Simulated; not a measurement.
Elastic constant C66 (GPa) of solids drawn from the class of elemental solids other than molecular ones, at two levels: PBE (plane waves, PAW), and r²SCAN+rVV10 (plane waves, PAW).

| solid | PBE | r²SCAN+rVV10 | shift (%) |
|---|---|---|---|
| hcp Ti | 46.7 | 49.5 | +6.0 |
| body-centred tetragonal In | 2.77 | 4.77 | +72 |
| hcp Ru | 193 | 212 | +9.8 |
| hcp Zr | 39.2 | 44.3 | +13.0 |
| hcp Hf | 55.4 | 60.6 | +9.4 |
| hcp Mg | 20.0 | 23.4 | +17.0 |
| hcp Zn | 69.0 | 91.8 | +33 |

The shifts run from +6.0 % to +72 %, with a median of +13.0 %.

Of 7 rows, r²SCAN+rVV10 is the larger in 7 and the smaller in 0.

The program's runs of these crystals have no spin polarisation. Meta-GGAs and exact exchange favour moments, which can bear on hcp Ti.

Spin–orbit coupling is left out, also for the solids with elements from indium on (body-centred tetragonal In, hcp Hf); its size isn't shown.

Each level is taken at its own relaxed cell. The program's density-functional and Hartree–Fock values are scalar-relativistic unless marked +SOC, with PAW data made under PBE.
